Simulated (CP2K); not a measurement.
**HF/3-21G run of BNH6 (SMILES [BH3-][NH3+])**

What is the vertical singlet–triplet gap of BNH6 at HF/3-21G? 

The results are computed with CP2K 2026.2.

4 further runs of the same task are left out: 2 that didn't finish, 2 set aside as unsound or not needed.

### 1 Starting point

BNH6: 8 atoms, total charge 0, spin state singlet. SMILES: `[BH3-][NH3+]`. Geometry: relaxed at PBE0-D4/def2-TZVP.

Bond lengths: B1–N2 1.639 Å, B1–H3 1.212 Å, B1–H4 1.212 Å, B1–H5 1.212 Å, N2–H6 1.015 Å, N2–H7 1.015 Å, N2–H8 1.015 Å. Some angles: B1–N2–H6 110.9°, B1–N2–H7 110.9°, B1–N2–H8 110.9°, N2–B1–H3 105.3°, N2–B1–H4 105.3°, N2–B1–H5 105.3°, H6–N2–H7 108.0°, H6–N2–H8 108.0°, H7–N2–H8 108.0°, H3–B1–H4 113.3°.

### 2 A single-point energy at HF/3-21G

Input file molecule.inp:

```
&global
   project_name molecule
   run_type ENERGY
   print_level MEDIUM
&end global

&force_eval
   method QS
   &dft
      basis_set_file_name ./3_21g.basis
      potential_file_name POTENTIAL
      charge 0
      multiplicity 1
      &qs
         method GAPW
         eps_default 1.0E-10
      &end qs
      ! real-space grids
      &mgrid
         cutoff 280
         rel_cutoff 50
         ngrids 4
      &end mgrid
      &poisson
         periodic NONE
         poisson_solver MULTIPOLE
      &end poisson
      &scf
         scf_guess ATOMIC
         eps_scf 1.0E-06
         max_scf 50
         &ot ON
            minimizer CG
            preconditioner FULL_SINGLE_INVERSE
         &end ot
         &outer_scf
            eps_scf 1.0E-06
            max_scf 10
         &end outer_scf
      &end scf
      ! exchange and correlation
      &xc
         &xc_functional NONE
         &end xc_functional
         &hf
            fraction 1
            &screening
               eps_schwarz 1.0E-10
               screen_on_initial_p F
            &end screening
            &interaction_potential
               potential_type COULOMB
            &end interaction_potential
            &memory
               max_memory 1050
            &end memory
         &end hf
      &end xc
      ! extra output
      &print
         &moments
            periodic F
            reference COM
            max_moment 1
         &end moments
         &mo_cubes
            nlumo 1
            nhomo -1
            write_cube F
         &end mo_cubes
         &lowdin ON
         &end lowdin
         &hirshfeld OFF
         &end hirshfeld
      &end print
   &end dft
   &subsys
      &cell
         abc [angstrom] 9.5 9.1 9.9
         periodic NONE
      &end cell
      &coord
         B     -0.191300     0.250800    -0.775400
         N      0.206500    -0.255100     0.731700
         H     -0.078200    -0.728400    -1.481000
         H     -1.332600     0.649700    -0.687200
         H      0.604400     1.126600    -1.038400
         H      0.140800     0.507000     1.398700
         H      1.156600    -0.611300     0.755300
         H     -0.414000    -0.996500     1.040500
      &end coord
      &topology
         &center_coordinates
         &end center_coordinates
      &end topology
      &kind B
         basis_set 3-21G
         potential ALL
         lebedev_grid 194
         radial_grid 100
      &end kind
      &kind N
         basis_set 3-21G
         potential ALL
         lebedev_grid 194
         radial_grid 100
      &end kind
      &kind H
         basis_set 3-21G
         potential ALL
         lebedev_grid 194
         radial_grid 100
      &end kind
   &end subsys
&end force_eval
```

Launch:

```sh
$ OMP_NUM_THREADS=1 cp2k.psmp -i molecule.inp > molecule.out 2>&1
```

Log, shortened:

```text
CP2K| version string:                                       CP2K version 2026.2
[...]
 GLOBAL| Method name                                                        CP2K
[...]
 GLOBAL| Run type                                                         ENERGY
[...]
 DFT| Spin restricted Kohn-Sham (RKS) calculation                            RKS
 DFT| Multiplicity                                                             1
[...]
 DFT| Charge                                                                   0
[...]
 QS| Method:                                                                GAPW
[...]
 QS| Density cutoff [a.u.]:                                                140.0
[...]
 QS| Relative density cutoff [a.u.]:                                        25.0
[...]
                             - Atoms:                                          8
[...]
                             - Spherical basis functions:                     30
[...]
 Number of electrons:                                                         18
[...]
     1 OT CG       0.80E-01    0.7     0.78751936       -78.2089264306 -7.82E+01
[...]
    12 OT CG       0.49E-01    0.4     0.00000093       -82.1657698435 -1.34E-11
  *** SCF run converged in    12 steps ***
[...]
  Overlap energy of the core charge distribution:               0.00001125860022
  Self energy of the core charge distribution:                -72.51475830520786
  Core Hamiltonian energy:                                    -10.43965758852303
  Hartree energy:                                              27.75317993963076
  Exchange-correlation energy:                                  0.00000000000000
  Hartree-Fock Exchange energy:                               -12.57477849229794
[...]
                     Mulliken Population Analysis
 #  Atom  Element  Kind  Atomic population                           Net charge
       1     B        1          4.990267                              0.009733
       2     N        2          7.860171                             -0.860171
       3     H        3          1.089318                             -0.089318
       4     H        3          1.089432                             -0.089432
       5     H        3          1.089239                             -0.089239
       6     H        3          0.627104                              0.372896
       7     H        3          0.627257                              0.372743
       8     H        3          0.627212                              0.372788
 # Total charge                             18.000000                 -0.000000
[...]
  Dipole moment [Debye]
    X=  0.1456674E+01 Y= -0.1854133E+01 Z=  0.5516190E+01  Total=      5.9990047
[...]
 HOMO - LUMO gap [eV] :   16.501511
 ENERGY| Total FORCE_EVAL ( QS ) energy [hartree]            -82.165769843472830
[...]
```

Wall time 47 s (1 thread of Intel Xeon Platinum 8259CL at 2.50GHz (Skylake/Cascade Lake), shared host); peak memory 0.5 GiB.

### 3 The triplet at the same level

Input file molecule.inp:

```
&GLOBAL
  PROJECT molecule
  RUN_TYPE ENERGY
  PRINT_LEVEL MEDIUM
&END GLOBAL

&FORCE_EVAL
  METHOD QS
  &DFT
    BASIS_SET_FILE_NAME ./3_21g.basis
    POTENTIAL_FILE_NAME POTENTIAL
    CHARGE 0
    MULTIPLICITY 3
    SPIN_POLARIZED T
    &QS
      METHOD GAPW
      EPS_DEFAULT 1.0E-10
    &END QS
    &MGRID
      CUTOFF 280
      REL_CUTOFF 50
      NGRIDS 4
    &END MGRID
    &POISSON
      PERIODIC NONE
      POISSON_SOLVER MULTIPOLE
    &END POISSON
    # self-consistent field
    &SCF
      SCF_GUESS ATOMIC
      EPS_SCF 1.0E-06
      MAX_SCF 50
      &OT ON
        MINIMIZER DIIS
        PRECONDITIONER FULL_ALL
      &END OT
      &OUTER_SCF
        EPS_SCF 1.0E-06
        MAX_SCF 8
      &END OUTER_SCF
    &END SCF
    # functional
    &XC
      &XC_FUNCTIONAL NONE
      &END XC_FUNCTIONAL
      &HF
        FRACTION 1
        &SCREENING
          EPS_SCHWARZ 1.0E-10
          SCREEN_ON_INITIAL_P F
        &END SCREENING
        &INTERACTION_POTENTIAL
          POTENTIAL_TYPE COULOMB
        &END INTERACTION_POTENTIAL
        &MEMORY
          MAX_MEMORY 1050
        &END MEMORY
      &END HF
    &END XC
    # extra output
    &PRINT
      &MOMENTS
        PERIODIC F
        REFERENCE COM
        MAX_MOMENT 1
      &END MOMENTS
      &MO_CUBES
        NLUMO 1
        NHOMO -1
        WRITE_CUBE F
      &END MO_CUBES
      &LOWDIN ON
      &END LOWDIN
      &HIRSHFELD OFF
      &END HIRSHFELD
    &END PRINT
  &END DFT
  # atoms, cell and kinds
  &SUBSYS
    # box in angstrom
    &CELL
      ABC [angstrom] 9.5 9.1 9.9
      PERIODIC NONE
    &END CELL
    &COORD
      B     -0.191300     0.250800    -0.775400
      N      0.206500    -0.255100     0.731700
      H     -0.078200    -0.728400    -1.481000
      H     -1.332600     0.649700    -0.687200
      H      0.604400     1.126600    -1.038400
      H      0.140800     0.507000     1.398700
      H      1.156600    -0.611300     0.755300
      H     -0.414000    -0.996500     1.040500
    &END COORD
    &TOPOLOGY
      &CENTER_COORDINATES
      &END CENTER_COORDINATES
    &END TOPOLOGY
    &KIND B
      BASIS_SET 3-21G
      POTENTIAL ALL
      LEBEDEV_GRID 194
      RADIAL_GRID 100
    &END KIND
    &KIND N
      BASIS_SET 3-21G
      POTENTIAL ALL
      LEBEDEV_GRID 194
      RADIAL_GRID 100
    &END KIND
    &KIND H
      BASIS_SET 3-21G
      POTENTIAL ALL
      LEBEDEV_GRID 194
      RADIAL_GRID 100
    &END KIND
  &END SUBSYS
&END FORCE_EVAL
```

Launch:

```sh
$ OMP_NUM_THREADS=1 cp2k.psmp -i molecule.inp > molecule.out 2>&1
```

Log, shortened:

```text
CP2K| version string:                                       CP2K version 2026.2
[...]
 GLOBAL| Method name                                                        CP2K
[...]
 GLOBAL| Run type                                                         ENERGY
[...]
 DFT| Spin unrestricted (spin-polarized) Kohn-Sham calculation               UKS
 DFT| Multiplicity                                                             3
[...]
 DFT| Charge                                                                   0
[...]
 QS| Method:                                                                GAPW
[...]
 QS| Density cutoff [a.u.]:                                                140.0
[...]
 QS| Relative density cutoff [a.u.]:                                        25.0
[...]
                             - Atoms:                                          8
[...]
                             - Spherical basis functions:                     30
[...]
 Number of electrons:                                                         10
[...]
     1 OT DIIS     0.15E+00    0.8     0.25603285       -76.5131701941 -7.65E+01
[...]
    18 OT DIIS     0.15E+00    0.7     0.00000091       -81.8287108688 -8.03E-10
  *** SCF run converged in    18 steps ***
[...]
  Overlap energy of the core charge distribution:               0.00001125860022
  Self energy of the core charge distribution:                -72.51475830520786
  Core Hamiltonian energy:                                    -10.35391424008862
  Hartree energy:                                              27.98873165642832
  Exchange-correlation energy:                                  0.00000000000000
  Hartree-Fock Exchange energy:                               -12.47336893274391
[...]
  Dipole moment [Debye]
    X= -0.1117686E+01 Y=  0.1539614E+00 Z=  0.1083643E+01  Total=      1.5643554
[...]
 HOMO - LUMO gap [eV] :    9.700207
 ENERGY| Total FORCE_EVAL ( QS ) energy [hartree]            -81.828710868847821
[...]
```

Run time: 50 s. Hardware: 1 thread of Intel Xeon Platinum 8259CL at 2.50GHz (Skylake/Cascade Lake), shared host; peak memory 0.52 GiB.

### 4 Outcome

At HF/3-21G:

| quantity | value |
| --- | --- |
| singlet: total energy | -82.16577 Eh |
| singlet: dipole moment | 6.00 D |
| singlet: HOMO energy | -10.95 eV |
| singlet: LUMO energy | 5.55 eV |
| singlet: HOMO–LUMO gap | 16.50 eV |
| triplet: total energy | -81.82871 Eh |
| triplet: dipole moment | 1.56 D |
| triplet: HOMO energy (highest over α and β) | -1.04 eV |
| triplet: ⟨S²⟩ | 2.010 |
| vertical energy of the triplet above the singlet | 9.172 eV |

In words: At this shape the triplet lies 9.17 eV (212 kcal/mol) above the singlet.
